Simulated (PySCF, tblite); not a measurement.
# C₂H₃O−, an ion with solvent molecules: infrared bands, interaction energy, NMR shifts and spin-spin couplings, part 2 of 3

tblite 0.8.0 and PySCF 2.14.0. Atoms count from 0, parts from 1. The steps go on from the part before.

## Step 6: Nuclear shieldings: PBE0/pcSseg-1

The job: settings as JSON, then the geometry in Å.

```
{"job": {"kind": "nmr", "xc": "PBE0", "basis": "pcSseg-1"}, "charge": -1, "multiplicity": 1, "parts": [{"atoms": "0-2", "charge": -1, "multiplicity": 1}, {"atoms": "3-5", "charge": 0, "multiplicity": 1}]}
C     -0.364231     0.090049     0.180902
C      0.346663    -0.330870    -0.743091
H     -0.978281     0.441757     0.989898
O      1.824748    -1.096326    -2.969651
H      2.038136    -0.220251    -3.298681
H      1.274475    -0.873843    -2.127502
```

With the program's defaults for keys left out, this is: GIAO PBE0/pcSseg-1 NMR shielding, non-relativistic, gas phase.

Log:

```text
coarse grid: 5120 points
cycle   1  E = -152.7936116456  dE =  4.383e-02  |g| = 8.089e-01  |ddm| = 2.018e+00
cycle   2  E = -152.7178512089  dE =  7.576e-02  |g| = 1.045e+00  |ddm| = 1.895e+00
cycle   3  E = -152.9315694149  dE = -2.137e-01  |g| = 1.404e-01  |ddm| = 1.182e+00
cycle   4  E = -152.9358030488  dE = -4.234e-03  |g| = 5.908e-02  |ddm| = 1.428e-01
cycle   5  E = -152.9365652228  dE = -7.622e-04  |g| = 2.304e-02  |ddm| = 5.847e-02
cycle   6  E = -152.9366953075  dE = -1.301e-04  |g| = 1.490e-03  |ddm| = 2.146e-02
cycle   7  E = -152.9366958331  dE = -5.256e-07  |g| = 2.466e-04  |ddm| = 1.968e-03
final grid: 49744 points
cycle   8  E = -152.9653479080  dE = -1.503e-05  |g| = 4.963e-03  |ddm| = 1.431e-02
cycle   9  E = -152.9653445703  dE =  3.338e-06  |g| = 6.545e-03  |ddm| = 1.108e-02
cycle  10  E = -152.9653529056  dE = -8.335e-06  |g| = 8.340e-04  |ddm| = 6.319e-03
cycle  11  E = -152.9653530433  dE = -1.377e-07  |g| = 3.163e-04  |ddm| = 7.128e-04
cycle  12  E = -152.9653530660  dE = -2.269e-08  |g| = 1.126e-04  |ddm| = 3.234e-04
cycle  13  E = -152.9653530694  dE = -3.363e-09  |g| = 8.153e-06  |ddm| = 1.034e-04
cycle  14  E = -152.9653530694  dE = -1.404e-11  |g| = 1.188e-06  |ddm| = 8.952e-06
converged SCF energy = -152.9653530694

GIAO shielding tensors (ppm)
atom      isotropic    diamagn.    paramagn.     s11        s22        s33       span
  0 C      110.669     261.776    -151.106     23.784     25.567    282.656    258.872
  1 C       32.016     269.074    -237.058    -92.701    -91.757    280.506    373.207
  2 H       30.930      34.224      -3.294     24.879     24.888     43.022     18.143
  3 O      302.032     389.092     -87.060    243.989    297.398    364.708    120.720
  4 H       33.864      32.746       1.118     28.468     29.183     43.942     15.475
  5 H       22.289      21.593       0.696      8.839      9.673     48.356     39.518

== part 1 alone, relaxed ==
coarse grid: 2792 points
cycle   1  E = -76.5016862866  dE =  7.290e-02  |g| = 4.887e-01  |ddm| = 1.568e+00
cycle   2  E = -76.4638844939  dE =  3.780e-02  |g| = 6.164e-01  |ddm| = 2.127e+00
cycle   3  E = -76.5736945751  dE = -1.098e-01  |g| = 1.830e-01  |ddm| = 1.253e+00
cycle   4  E = -76.5825957377  dE = -8.901e-03  |g| = 2.020e-02  |ddm| = 1.336e-01
cycle   5  E = -76.5826929059  dE = -9.717e-05  |g| = 3.684e-03  |ddm| = 2.169e-02
cycle   6  E = -76.5826969052  dE = -3.999e-06  |g| = 3.520e-04  |ddm| = 4.814e-03
final grid: 27792 points
cycle   7  E = -76.5965097426  dE = -5.888e-06  |g| = 2.908e-03  |ddm| = 1.188e-02
cycle   8  E = -76.5965099734  dE = -2.308e-07  |g| = 2.837e-03  |ddm| = 9.240e-03
cycle   9  E = -76.5965122681  dE = -2.295e-06  |g| = 3.353e-04  |ddm| = 3.791e-03
cycle  10  E = -76.5965122891  dE = -2.107e-08  |g| = 1.687e-04  |ddm| = 3.646e-04
cycle  11  E = -76.5965122969  dE = -7.800e-09  |g| = 9.636e-06  |ddm| = 1.247e-04
cycle  12  E = -76.5965122970  dE = -2.856e-11  |g| = 7.391e-07  |ddm| = 2.656e-05
converged SCF energy = -76.5965122970

GIAO shielding tensors (ppm)
atom      isotropic    diamagn.    paramagn.     s11        s22        s33       span
  0 C      110.586     262.193    -151.607     24.529     24.531    282.699    258.170
  1 C        3.808     274.577    -270.769   -133.185   -133.185    277.794    410.979
  2 H       30.640      34.061      -3.422     24.317     24.317     43.285     18.968

== part 2 alone, relaxed ==
coarse grid: 2328 points
cycle   1  E = -76.2435124911  dE = -4.111e-03  |g| = 6.480e-01  |ddm| = 1.204e+00
cycle   2  E = -76.1922015153  dE =  5.131e-02  |g| = 8.540e-01  |ddm| = 7.463e-01
cycle   3  E = -76.3171940036  dE = -1.250e-01  |g| = 2.353e-02  |ddm| = 4.347e-01
cycle   4  E = -76.3172846555  dE = -9.065e-05  |g| = 2.884e-03  |ddm| = 1.053e-02
cycle   5  E = -76.3172858469  dE = -1.191e-06  |g| = 3.231e-04  |ddm| = 1.291e-03
final grid: 21952 points
cycle   6  E = -76.3320983756  dE = -7.065e-06  |g| = 2.990e-03  |ddm| = 6.056e-03
cycle   7  E = -76.3320974067  dE =  9.689e-07  |g| = 3.807e-03  |ddm| = 3.112e-03
cycle   8  E = -76.3320997298  dE = -2.323e-06  |g| = 9.460e-05  |ddm| = 1.782e-03
cycle   9  E = -76.3320997314  dE = -1.628e-09  |g| = 5.255e-06  |ddm| = 5.533e-05
cycle  10  E = -76.3320997314  dE = -6.011e-12  |g| = 5.604e-07  |ddm| = 3.913e-06
converged SCF energy = -76.3320997314

GIAO shielding tensors (ppm)
atom      isotropic    diamagn.    paramagn.     s11        s22        s33       span
  0 O      335.299     384.059     -48.759    312.759    337.619    355.519     42.760
  1 H       30.927      30.780       0.147     23.674     25.246     43.862     20.188
  2 H       30.927      30.780       0.147     23.674     25.246     43.862     20.188
```

It took 7.4 s on 1 thread of Arm Neoverse N1, shared host; peak memory 0.33 GiB.

No reference compound was run at this level, so shieldings alone are listed.

| atoms | environment | σ (ppm) |
| --- | --- | --- |
| C1 | carbon bonded to C | 32.0 |
| C0 | carbon bonded to C, H | 110.7 |
| H5 | hydrogen on an oxygen | 22.29 |
| H2 | hydrogen on a carbon bonded to C | 30.93 |
| H4 | hydrogen on an oxygen | 33.86 |
| O3 | oxygen bonded to 2 H | 302.0 |

The run also stored atomic charges by several schemes (e):

| atoms | Mulliken | IAO | Hirshfeld | ESP fit |
| --- | --- | --- | --- | --- |
| C0 | -0.54 | -0.47 | -0.35 | -0.51 |
| C1 | -0.29 | -0.45 | -0.36 | -0.50 |
| O3 | -0.55 | -0.80 | -0.44 | -0.87 |

Mayer bond orders: C0–C1 2.83.

What binding changes (parts relaxed alone, same level, their own basis):

| atom | σ alone (ppm) | σ in the cluster | shift on binding (ppm) |
| --- | --- | --- | --- |
| O3 | 335.30 | 302.03 | +33.27 |
| C1 | 3.81 | 32.02 | -28.21 |
| C0 | 110.59 | 110.67 | -0.08 |
| H5 | 30.93 | 22.29 | +8.64 |
| H4 | 30.93 | 33.86 | -2.94 |
| H2 | 30.64 | 30.93 | -0.29 |

## Step 7: J couplings: B3LYP/pcJ-1

The job: settings as JSON, then the geometry in Å.

```
{"job": {"kind": "j", "xc": "B3LYP", "basis": "pcJ-1"}, "charge": -1, "multiplicity": 1, "parts": [{"atoms": "0-2", "charge": -1, "multiplicity": 1}, {"atoms": "3-5", "charge": 0, "multiplicity": 1}]}
C     -0.364231     0.090049     0.180902
C      0.346663    -0.330870    -0.743091
H     -0.978281     0.441757     0.989898
O      1.824748    -1.096326    -2.969651
H      2.038136    -0.220251    -3.298681
H      1.274475    -0.873843    -2.127502
```

Level: B3LYP/pcJ-1 indirect spin-spin coupling, non-relativistic, gas phase.

Log:

```text
coarse grid: 5120 points
cycle   1  E = -152.9812618010  dE =  5.530e-02  |g| = 8.777e-01  |ddm| = 1.914e+00
cycle   2  E = -152.8359656013  dE =  1.453e-01  |g| = 1.249e+00  |ddm| = 2.594e+00
cycle   3  E = -153.1367290327  dE = -3.008e-01  |g| = 1.656e-01  |ddm| = 1.768e+00
cycle   4  E = -153.1419579307  dE = -5.229e-03  |g| = 8.567e-02  |ddm| = 1.612e-01
cycle   5  E = -153.1435666111  dE = -1.609e-03  |g| = 3.168e-02  |ddm| = 8.080e-02
cycle   6  E = -153.1438057530  dE = -2.391e-04  |g| = 1.867e-03  |ddm| = 3.092e-02
cycle   7  E = -153.1438065403  dE = -7.874e-07  |g| = 3.133e-04  |ddm| = 2.584e-03
final grid: 49744 points
cycle   8  E = -153.1780297082  dE = -7.633e-05  |g| = 2.652e-03  |ddm| = 9.589e-03
cycle   9  E = -153.1780298144  dE = -1.062e-07  |g| = 1.891e-03  |ddm| = 4.118e-03
cycle  10  E = -153.1780307465  dE = -9.321e-07  |g| = 5.102e-04  |ddm| = 2.531e-03
cycle  11  E = -153.1780308079  dE = -6.145e-08  |g| = 1.608e-04  |ddm| = 5.522e-04
cycle  12  E = -153.1780308129  dE = -4.931e-09  |g| = 5.891e-05  |ddm| = 1.632e-04
cycle  13  E = -153.1780308136  dE = -7.265e-10  |g| = 2.434e-05  |ddm| = 5.039e-05
converged SCF energy = -153.1780308136

Indirect spin-spin couplings (Hz)
  i      j    bonds     total        FC       PSO       DSO        SD
  0 C    1 C    1     76.034    63.400     3.387    -0.001     9.248
  0 C    2 H    1    206.267   204.666     0.635     0.364     0.603
  0 C    3 O   99     -9.529    -8.665    -0.619     0.033    -0.278
  0 C    4 H   99     -0.448    -0.540     0.394    -0.234    -0.067
  0 C    5 H   99      1.044    -0.713     1.724    -0.170     0.203
  1 C    2 H    2     23.508    19.531     4.617    -1.263     0.623
  1 C    3 O   99    -44.064   -43.436    -0.282    -0.011    -0.335
  1 C    4 H   99     -2.013    -2.244     0.199    -0.042     0.074
  1 C    5 H   99      5.319     4.008    -0.656     1.056     0.911
  2 H    3 O   99     -1.565    -1.412    -0.237     0.133    -0.049
  2 H    4 H   99     -0.163    -0.105     0.849    -0.924     0.016
  2 H    5 H   99      0.666     0.150     1.277    -0.958     0.198
  3 O    4 H    1    -67.464   -48.582   -17.884    -0.157    -0.841
  3 O    5 H    1    -62.335   -57.964    -4.563    -0.137     0.328
  4 H    5 H    2     -9.672   -11.029     5.577    -5.017     0.798

== part 1 alone, relaxed ==
coarse grid: 2792 points
cycle   1  E = -76.6086336717  dE =  6.976e-02  |g| = 5.131e-01  |ddm| = 1.508e+00
cycle   2  E = -76.5288332490  dE =  7.980e-02  |g| = 7.300e-01  |ddm| = 3.014e+00
cycle   3  E = -76.6834454589  dE = -1.546e-01  |g| = 2.147e-01  |ddm| = 2.167e+00
cycle   4  E = -76.6954826423  dE = -1.204e-02  |g| = 3.086e-02  |ddm| = 1.608e-01
cycle   5  E = -76.6957016608  dE = -2.190e-04  |g| = 4.357e-03  |ddm| = 2.373e-02
cycle   6  E = -76.6957076408  dE = -5.980e-06  |g| = 2.708e-04  |ddm| = 7.005e-03
final grid: 27792 points
cycle   7  E = -76.7142103200  dE = -2.991e-05  |g| = 2.197e-03  |ddm| = 6.029e-03
cycle   8  E = -76.7142096673  dE =  6.528e-07  |g| = 2.511e-03  |ddm| = 7.281e-03
cycle   9  E = -76.7142112559  dE = -1.589e-06  |g| = 9.959e-04  |ddm| = 4.370e-03
cycle  10  E = -76.7142114608  dE = -2.049e-07  |g| = 4.267e-04  |ddm| = 9.272e-04
cycle  11  E = -76.7142115069  dE = -4.619e-08  |g| = 1.144e-05  |ddm| = 2.832e-04
cycle  12  E = -76.7142115070  dE = -4.033e-11  |g| = 1.395e-06  |ddm| = 1.585e-05
converged SCF energy = -76.7142115070

Indirect spin-spin couplings (Hz)
  i      j    bonds     total        FC       PSO       DSO        SD
  0 C    1 C    1     55.275    44.252     2.591    -0.019     8.451
  0 C    2 H    1    193.738   191.609     1.111     0.362     0.655
  1 C    2 H    2     17.665    14.355     4.135    -1.292     0.467

== part 2 alone, relaxed ==
coarse grid: 2328 points
cycle   1  E = -76.3259638619  dE =  1.318e-02  |g| = 7.132e-01  |ddm| = 9.769e-01
cycle   2  E = -76.2352286993  dE =  9.074e-02  |g| = 1.028e+00  |ddm| = 8.167e-01
cycle   3  E = -76.4127047544  dE = -1.775e-01  |g| = 2.629e-02  |ddm| = 4.964e-01
cycle   4  E = -76.4128119730  dE = -1.072e-04  |g| = 4.480e-03  |ddm| = 1.216e-02
cycle   5  E = -76.4128145692  dE = -2.596e-06  |g| = 3.966e-04  |ddm| = 1.733e-03
final grid: 21952 points
cycle   6  E = -76.4283542078  dE = -4.340e-05  |g| = 1.625e-03  |ddm| = 4.685e-03
cycle   7  E = -76.4283541487  dE =  5.906e-08  |g| = 1.301e-03  |ddm| = 1.050e-03
cycle   8  E = -76.4283543731  dE = -2.244e-07  |g| = 5.611e-04  |ddm| = 7.966e-04
cycle   9  E = -76.4283544199  dE = -4.677e-08  |g| = 5.957e-06  |ddm| = 2.350e-04
cycle  10  E = -76.4283544199  dE = -6.509e-12  |g| = 1.182e-06  |ddm| = 4.143e-06
converged SCF energy = -76.4283544199

Indirect spin-spin couplings (Hz)
  i      j    bonds     total        FC       PSO       DSO        SD
  0 O    1 H    1    -70.330   -56.724   -13.254    -0.065    -0.286
  0 O    2 H    1    -70.331   -56.726   -13.254    -0.065    -0.286
  1 H    2 H    2     -7.380    -9.756     8.752    -7.197     0.820
```

Run time: 11 s. Hardware: 1 thread of Arm Neoverse N1, shared host; peak memory 0.4 GiB.

A choice of the couplings up to four bonds, sorted by the number of bonds; isotopes 13C, 1H, 17O:

```csv
pair,bonds,J (Hz),Fermi contact (Hz)
C0–H2,1,206.3,204.7
C0–C1,1,76.0,63.4
O3–H4,1,-67.5,-48.6
O3–H5,1,-62.3,-58.0
C1–H2,2,23.5,19.5
H4–H5,2,-9.7,-11.0
```

Quadrupole couplings from the field gradients of the same density:

```csv
atom,isotope,eQq/h (MHz),η
O3,17O,-10.4,0.92
```

What binding changes (parts relaxed alone, same level, their own basis):

```
 pair  alone (Hz)  in the cluster  change (Hz)
C0–C1        55.3            76.0        +20.8
C0–H2       193.7           206.3        +12.5
O3–H5       -70.3           -62.3         +8.0
C1–H2        17.7            23.5         +5.8
O3–H4       -70.3           -67.5         +2.9
H4–H5        -7.4            -9.7         -2.3
```

## Step 8: Interaction energy: B3LYP-D3(BJ)/def2-TZVPD

The job: settings as JSON, then the geometry in Å.

```
{"job": {"kind": "inter", "xc": "B3LYP", "basis": "def2-TZVPD", "disp": "d3bj"}, "charge": -1, "multiplicity": 1, "parts": [{"atoms": "0-2", "charge": -1, "multiplicity": 1}, {"atoms": "3-5", "charge": 0, "multiplicity": 1}]}
C     -0.364231     0.090049     0.180902
C      0.346663    -0.330870    -0.743091
H     -0.978281     0.441757     0.989898
O      1.824748    -1.096326    -2.969651
H      2.038136    -0.220251    -3.298681
H      1.274475    -0.873843    -2.127502
```

Level: B3LYP-D3(BJ)/def2-TZVPD interaction energy, counterpoise and uncorrected, gas phase.

Log:

```text
part 1, own basis, geometry of the cluster
coarse grid: 2792 points
cycle   1  E = -76.6492942630  dE =  8.986e-02  |g| = 5.359e-01  |ddm| = 1.809e+00
cycle   2  E = -76.3954748154  dE =  2.538e-01  |g| = 1.011e+00  |ddm| = 3.145e+01
cycle   3  E = -76.7402833811  dE = -3.448e-01  |g| = 2.060e-01  |ddm| = 2.891e+01
cycle   4  E = -76.7502057284  dE = -9.922e-03  |g| = 8.016e-02  |ddm| = 3.941e-01
cycle   5  E = -76.7517999308  dE = -1.594e-03  |g| = 5.592e-03  |ddm| = 3.924e-01
cycle   6  E = -76.7518104793  dE = -1.055e-05  |g| = 4.348e-04  |ddm| = 5.957e-02
cycle   7  E = -76.7518105369  dE = -5.761e-08  |g| = 5.195e-05  |ddm| = 1.262e-02
final grid: 27792 points
cycle   8  E = -76.7508788574  dE = -6.535e-06  |g| = 2.274e-03  |ddm| = 1.241e-01
cycle   9  E = -76.7508778842  dE =  9.732e-07  |g| = 2.782e-03  |ddm| = 3.505e-02
cycle  10  E = -76.7508801785  dE = -2.294e-06  |g| = 5.749e-04  |ddm| = 3.048e-02
cycle  11  E = -76.7508802463  dE = -6.786e-08  |g| = 2.661e-04  |ddm| = 1.969e-03
cycle  12  E = -76.7508802649  dE = -1.854e-08  |g| = 1.279e-05  |ddm| = 5.956e-04
cycle  13  E = -76.7508802649  dE = -4.222e-11  |g| = 1.635e-06  |ddm| = 3.668e-05
converged SCF energy = -76.7508802649

part 2, own basis, geometry of the cluster
coarse grid: 2328 points
cycle   1  E = -76.3715862359  dE = -1.748e-02  |g| = 7.135e-01  |ddm| = 8.928e-01
cycle   2  E = -76.1445854382  dE =  2.270e-01  |g| = 1.304e+00  |ddm| = 8.698e-01
cycle   3  E = -76.4642373774  dE = -3.197e-01  |g| = 4.067e-02  |ddm| = 5.687e-01
cycle   4  E = -76.4645742821  dE = -3.369e-04  |g| = 8.704e-03  |ddm| = 2.490e-02
cycle   5  E = -76.4645858689  dE = -1.159e-05  |g| = 1.462e-03  |ddm| = 3.721e-03
cycle   6  E = -76.4645862783  dE = -4.094e-07  |g| = 2.981e-05  |ddm| = 7.211e-04
final grid: 21952 points
cycle   7  E = -76.4630867421  dE = -1.812e-05  |g| = 1.858e-03  |ddm| = 8.162e-03
cycle   8  E = -76.4630859969  dE =  7.453e-07  |g| = 2.836e-03  |ddm| = 1.865e-03
cycle   9  E = -76.4630873324  dE = -1.336e-06  |g| = 2.081e-04  |ddm| = 1.188e-03
cycle  10  E = -76.4630873395  dE = -7.030e-09  |g| = 4.229e-05  |ddm| = 1.081e-04
cycle  11  E = -76.4630873398  dE = -3.430e-10  |g| = 4.429e-06  |ddm| = 2.216e-05
converged SCF energy = -76.4630873398

part 1, own basis, relaxed alone
coarse grid: 2792 points
cycle   1  E = -76.6516596393  dE =  7.899e-02  |g| = 5.279e-01  |ddm| = 1.764e+00
cycle   2  E = -76.4107611293  dE =  2.409e-01  |g| = 9.898e-01  |ddm| = 3.001e+01
cycle   3  E = -76.7402907945  dE = -3.295e-01  |g| = 2.058e-01  |ddm| = 2.742e+01
cycle   4  E = -76.7503405944  dE = -1.005e-02  |g| = 7.607e-02  |ddm| = 3.577e-01
cycle   5  E = -76.7517785093  dE = -1.438e-03  |g| = 5.438e-03  |ddm| = 3.517e-01
cycle   6  E = -76.7517884658  dE = -9.957e-06  |g| = 4.044e-04  |ddm| = 5.489e-02
final grid: 27792 points
cycle   7  E = -76.7507828411  dE = -6.875e-06  |g| = 2.265e-03  |ddm| = 1.706e-01
cycle   8  E = -76.7507820824  dE =  7.587e-07  |g| = 2.694e-03  |ddm| = 2.320e-02
cycle   9  E = -76.7507841357  dE = -2.053e-06  |g| = 3.611e-04  |ddm| = 2.227e-02
cycle  10  E = -76.7507841413  dE = -5.589e-09  |g| = 3.249e-04  |ddm| = 2.753e-03
cycle  11  E = -76.7507841701  dE = -2.880e-08  |g| = 8.829e-06  |ddm| = 1.352e-03
cycle  12  E = -76.7507841701  dE = -1.751e-11  |g| = 1.752e-06  |ddm| = 7.191e-05
converged SCF energy = -76.7507841701

part 2, own basis, relaxed alone
coarse grid: 2328 points
cycle   1  E = -76.3767674365  dE =  1.692e-02  |g| = 7.175e-01  |ddm| = 9.072e-01
cycle   2  E = -76.1771437709  dE =  1.996e-01  |g| = 1.258e+00  |ddm| = 8.396e-01
cycle   3  E = -76.4679590299  dE = -2.908e-01  |g| = 3.984e-02  |ddm| = 5.389e-01
cycle   4  E = -76.4682790823  dE = -3.201e-04  |g| = 7.893e-03  |ddm| = 2.376e-02
cycle   5  E = -76.4682885006  dE = -9.418e-06  |g| = 1.304e-03  |ddm| = 3.405e-03
final grid: 21952 points
cycle   6  E = -76.4668174642  dE = -1.720e-05  |g| = 1.144e-03  |ddm| = 1.097e-02
cycle   7  E = -76.4668175834  dE = -1.192e-07  |g| = 5.364e-04  |ddm| = 8.313e-04
cycle   8  E = -76.4668176021  dE = -1.868e-08  |g| = 4.180e-04  |ddm| = 3.650e-04
cycle   9  E = -76.4668176308  dE = -2.870e-08  |g| = 3.168e-05  |ddm| = 1.745e-04
cycle  10  E = -76.4668176310  dE = -1.850e-10  |g| = 2.622e-06  |ddm| = 1.531e-05
converged SCF energy = -76.4668176310

cluster
final grid: 49744 points
cycle   1  E = -153.2457680524  dE = -3.145e-02  |g| = 8.877e-02  |ddm| = 5.655e+00
cycle   2  E = -153.2404079469  dE =  5.360e-03  |g| = 1.758e-01  |ddm| = 6.883e-01
cycle   3  E = -153.2477512224  dE = -7.343e-03  |g| = 2.817e-02  |ddm| = 3.466e-01
cycle   4  E = -153.2479357670  dE = -1.845e-04  |g| = 9.656e-03  |ddm| = 8.115e-02
cycle   5  E = -153.2479578058  dE = -2.204e-05  |g| = 3.324e-03  |ddm| = 3.908e-02
cycle   6  E = -153.2479595355  dE = -1.730e-06  |g| = 1.303e-03  |ddm| = 9.961e-03
cycle   7  E = -153.2479599191  dE = -3.836e-07  |g| = 1.945e-04  |ddm| = 3.267e-03
cycle   8  E = -153.2479599295  dE = -1.035e-08  |g| = 1.676e-05  |ddm| = 1.369e-03
cycle   9  E = -153.2479599296  dE = -8.612e-11  |g| = 4.928e-06  |ddm| = 1.845e-04
converged SCF energy = -153.2479599296

part 1 in the basis of the cluster
final grid: 49744 points
cycle   1  E = -76.7513942322  dE = -5.155e-04  |g| = 3.152e-03  |ddm| = 4.380e+00
cycle   2  E = -76.7513975740  dE = -3.342e-06  |g| = 3.377e-03  |ddm| = 2.835e-01
cycle   3  E = -76.7514010456  dE = -3.472e-06  |g| = 5.826e-04  |ddm| = 4.807e-02
cycle   4  E = -76.7514010081  dE =  3.754e-08  |g| = 7.808e-04  |ddm| = 1.289e-02
cycle   5  E = -76.7514011693  dE = -1.612e-07  |g| = 2.128e-05  |ddm| = 2.752e-03
cycle   6  E = -76.7514011695  dE = -1.947e-10  |g| = 3.411e-06  |ddm| = 6.193e-04
converged SCF energy = -76.7514011695

part 2 in the basis of the cluster
final grid: 49744 points
cycle   1  E = -76.4631900463  dE = -1.067e-04  |g| = 5.506e-04  |ddm| = 9.214e-01
cycle   2  E = -76.4631901480  dE = -1.017e-07  |g| = 1.462e-04  |ddm| = 2.523e-02
cycle   3  E = -76.4631901442  dE =  3.875e-09  |g| = 2.153e-04  |ddm| = 9.411e-04
cycle   4  E = -76.4631901519  dE = -7.720e-09  |g| = 8.935e-06  |ddm| = 2.673e-04
cycle   5  E = -76.4631901519  dE = -1.425e-11  |g| = 1.137e-06  |ddm| = 2.111e-05
converged SCF energy = -76.4631901519

Interaction energy (kcal/mol)
  counterpoise      -21.949
  uncorrected       -22.344
  dispersion part    -1.010
  deformation         2.280
  binding           -19.670

Decomposition of the uncorrected value (kcal/mol)
  electrostatic     -33.420
  Pauli              33.195
  orbital           -21.109
  dispersion         -1.010

Charge of each part in the cluster: -0.926 -0.074
```

It took 12 s on 1 thread of Arm Neoverse N1, shared host; peak memory 0.5 GiB.

Counterpoise interaction energy: -21.95 kcal/mol.

(Part 2 of 3 ends here.)
